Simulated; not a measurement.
System: GeSe (Pnma, No. 62). Method: r²SCAN+rVV10 (PAW).

Settings: plane-wave cutoff 560 eV, 4×10×8 k mesh (along the axes of the cell as run), Fermi–Dirac smearing 0.01 eV, scalar-relativistic PAW data made under PBE.

Cell (relaxed at this level):

```
CELL_PARAMETERS angstrom
     10.95730     0.00000     0.00000
      0.00000     3.79587     0.00000
      0.00000     0.00000     4.54848
ATOMIC_POSITIONS crystal
  Ge 0.12429 0.25000 0.11649
  Ge 0.87571 0.75000 0.88351
  Ge 0.37571 0.75000 0.61649
  Ge 0.62429 0.25000 0.38351
  Se 0.85172 0.25000 0.51060
  Se 0.14828 0.75000 0.48940
  Se 0.64828 0.75000 0.01060
  Se 0.35172 0.25000 0.98940
```

### Question
Estimate the band gap that the calculation returns.

### Answer

* **band gap**: 1.03 eV (on the SCF k mesh)

Spin–orbit coupling is not included.

Static lattice: no zero-point or thermal effects.

Cost on a shared machine: around 18 core-minutes (rough).

The program is a code for electronic structure.
